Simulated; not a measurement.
Born–Oppenheimer molecular dynamics of C₂H₇N₃O (13 atoms, charge 0, multiplicity 1). It starts at the highest image of a converged band. Of that band: Neighbouring images differ by up to 1.6 eV, so the band resolves the path poorly. A vibrational analysis at the climbing image gives one clearly imaginary mode, 1954i cm⁻¹: a first-order saddle point.

Theory: RKS B3LYP-D4/def2-SVP.

```
ensemble                      : NVE (velocity Verlet)
time step                     : 0.5 fs
steps asked                   : 200
starting velocities drawn for : 300 K
seed                          : 8138
```

First frame:

```xyz
13
Properties=species:S:1:pos:R:3
C -0.629 -1.339 -1.661
N -0.197 -1.116 -0.439
C 0.088 0.210 0.205
N -0.714 0.422 1.382
N 1.467 0.188 0.601
O -0.249 1.186 -0.748
H -0.829 -0.446 -2.300
H 0.006 -2.200 -0.873
H -1.687 0.187 1.185
H -0.391 -0.195 2.126
H 1.712 1.090 1.009
H 2.059 0.046 -0.217
H -0.617 1.931 -0.254
```

(1) How far do the bonds stretch over the last three quarters of this one trajectory? (Pairs bonded in most of those frames.)

Results:

(1) 
```json
{"bond": "C1–N2", "mean (Å)": "1.282", "spread (Å)": "0.071", "shortest": "1.15", "longest": "1.41"}
{"bond": "C1–H7", "mean (Å)": "1.199", "spread (Å)": "0.153", "shortest": "0.93", "longest": "1.47"}
{"bond": "C1–H8", "mean (Å)": "1.195", "spread (Å)": "0.163", "shortest": "0.92", "longest": "1.42"}
{"bond": "N2–C3", "mean (Å)": "1.491", "spread (Å)": "0.055", "shortest": "1.39", "longest": "1.60"}
{"bond": "C3–N4", "mean (Å)": "1.442", "spread (Å)": "0.044", "shortest": "1.34", "longest": "1.53"}
{"bond": "C3–N5", "mean (Å)": "1.444", "spread (Å)": "0.040", "shortest": "1.37", "longest": "1.52"}
{"bond": "C3–O6", "mean (Å)": "1.432", "spread (Å)": "0.034", "shortest": "1.37", "longest": "1.50"}
{"bond": "N4–H9", "mean (Å)": "1.024", "spread (Å)": "0.029", "shortest": "0.98", "longest": "1.07"}
{"bond": "N4–H10", "mean (Å)": "1.021", "spread (Å)": "0.014", "shortest": "0.99", "longest": "1.05"}
{"bond": "N5–H11", "mean (Å)": "1.021", "spread (Å)": "0.014", "shortest": "1.00", "longest": "1.05"}
{"bond": "N5–H12", "mean (Å)": "1.022", "spread (Å)": "0.024", "shortest": "0.98", "longest": "1.06"}
{"bond": "O6–H13", "mean (Å)": "0.969", "spread (Å)": "0.008", "shortest": "0.95", "longest": "0.99"}
```

Mean temperature of the second half: 1325 K. The conserved energy stayed within 1.3 meV per atom of its start (net change -0.77 meV per atom), so the integration is sound. The system heated up, since it started high on the potential surface and ran downhill. A run of 0.1 ps of so small a system gives no equilibrium averages. The orbitals stay closed-shell, which can raise the energy where a bond breaks towards radicals; this wasn't checked here.

The run took 6.1 min on 2 threads of Intel(R) Xeon(R) 6975P-C (Granite Rapids), with other jobs on the host, peak memory 0.3 GiB.
